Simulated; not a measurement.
Spinel CdIn2S4, treated with HSE06 (plane waves, PAW).

The run printed, among other lines:

```
WARN output.stress: scf.exx.energy_threshold = 1e-6 eV is looser than the 1.4e-7 eV advised for a stress under a hybrid functional (1e-8 eV for each atom of …
Crystal: 14 atoms, lattice volume = 324.394 Å³
Basis set: ecut = 460 eV, 7343 PW (Γ), exchange–correlation on 108×108×108 points (8 copies of the dense FFT grid, shifted against one another)
Bands: 84, of which v1, the nominal top of the filled ones, is band 70 counted from 1 (69 counted from 0)
Symmetry: 48 space group operations
Space group: Fd-3m (ITA 227), of the structure as read, at distance tolerance 6.9e-5 Å
k-points: 8 of 64
SCF iter   1: F=—  HF=-46125.264571 eV  |F-HF|=—  |Δ(HF+E_count)|=         —  Δρ=1.34e-3  dr2=6.93e-3
SCF iter   2: F=—  HF=-46125.265189 eV  |F-HF|=—  |Δ(HF+E_count)|=   6.18e-4  Δρ=3.55e-4  dr2=6.67e-4
  ...
Crystal: 14 atoms, lattice volume = 324.394 Å³
Initial density: handed on by an earlier stage of this run
Crystal: 14 atoms, lattice volume = 324.394 Å³
SCF iter   5: F=—  HF=-46153.589123 eV  |F-HF|=—  |Δ(HF+E_count)|=   1.54e-8  Δρ=9.83e-7  dr2=5.01e-9
SCF iter   6: F=-46153.589123 eV  HF=-46153.589123 eV  |F-HF|=5.82e-11  |Δ(HF+E_count)|=   1.59e-9  Δρ=2.34e-7  dr2=1.56e-10
SCF 3 converged in 6 iterations: F = -46153.589123 eV  dr2 = 1.56e-10
Free energy (F): -46153.589124 eV
Internal energy: -46153.589124 eV  (E = F + TS)
E sigma→0 (E₀):  -46153.589124 eV
Fermi energy:    7.141654 eV
--- Forces (eV/Å), atoms counted from 1 ---
  atom   1  Cd     0.00000000    -0.00000000    -0.00000000
  atom   2  Cd    -0.00000000     0.00000000     0.00000000
  atom   3  In     0.00000000     0.00000000     0.00000000
  atom   4  In     0.00000000    -0.00000000     0.00000000
  atom   5  In     0.00000000    -0.00000000     0.00000000
  atom   6  In     0.00000000    -0.00000000     0.00000000
  atom   7  S      0.00363433    -0.00363433     0.00363433
  atom   8  S      0.00363433    -0.00363433    -0.00363433
  atom   9  S      0.00363433     0.00363433    -0.00363433
  atom  10  S     -0.00363433     0.00363433    -0.00363433
  atom  11  S     -0.00363433    -0.00363433    -0.00363433
  atom  12  S      0.00363433     0.00363433     0.00363433
  atom  13  S     -0.00363433     0.00363433     0.00363433
  atom  14  S     -0.00363433    -0.00363433     0.00363433
--- Stress (GPa, compression-positive) ---
        0.004375      -0.000000       0.000000
        0.000000       0.004375      -0.000000
        0.000000      -0.000000       0.004375
  P = ⅓ Tr σ = 0.0044 GPa (0.044 kbar)
```

Task: Write an input file that produces this run.

Result: This is not unique; one that fits is 
Input:
```yaml
crystal:
  lattice:
    - [0.0, 5.4535720577, 5.4535720577]
    - [5.4535720577, 0.0, 5.4535720577]
    - [5.4535720577, 5.4535720577, 0.0]
  atoms:
    - { symbol: Cd, position: [0.0, 0.0, 0.0] }
    - { symbol: Cd, position: [0.25, 0.25, 0.25] }
    - { symbol: In, position: [0.625, 0.125, 0.625] }
    - { symbol: In, position: [0.125, 0.625, 0.625] }
    - { symbol: In, position: [0.625, 0.625, 0.125] }
    - { symbol: In, position: [0.625, 0.625, 0.625] }
    - { symbol: S, position: [0.3849046509, 0.8452860474, 0.3849046509] }
    - { symbol: S, position: [0.4047139526, 0.8650953491, 0.8650953491] }
    - { symbol: S, position: [0.3849046509, 0.3849046509, 0.8452860474] }
    - { symbol: S, position: [0.8650953491, 0.4047139526, 0.8650953491] }
    - { symbol: S, position: [0.3849046509, 0.3849046509, 0.3849046509] }
    - { symbol: S, position: [0.8650953491, 0.8650953491, 0.8650953491] }
    - { symbol: S, position: [0.8452860474, 0.3849046509, 0.3849046509] }
    - { symbol: S, position: [0.8650953491, 0.8650953491, 0.4047139526] }
basis:
  ecutwfc: 460
  ecutrho_ratio: 4
  xc_grid: 2
kpoints:
  mp_grid: { grid: [4, 4, 4] }
  band_path: { path: [[0, 0, 0], [0.0, 0.291667, -0.291667]], npoints: 1 }
hamiltonian:
  xc: hse06
  dispersion: none
  pseudopotentials: { kind: paw }
scf:
  occupations: { method: fermi_dirac, width: 0.01 }
  convergence: { dr2_threshold: 0.0000000014 }
output:
  forces: true
  stress: true
  eigenvalues: true
  write_bands: true
```

The PAW data were made under PBE.

The program is a quantum-chemistry and plane-wave code.
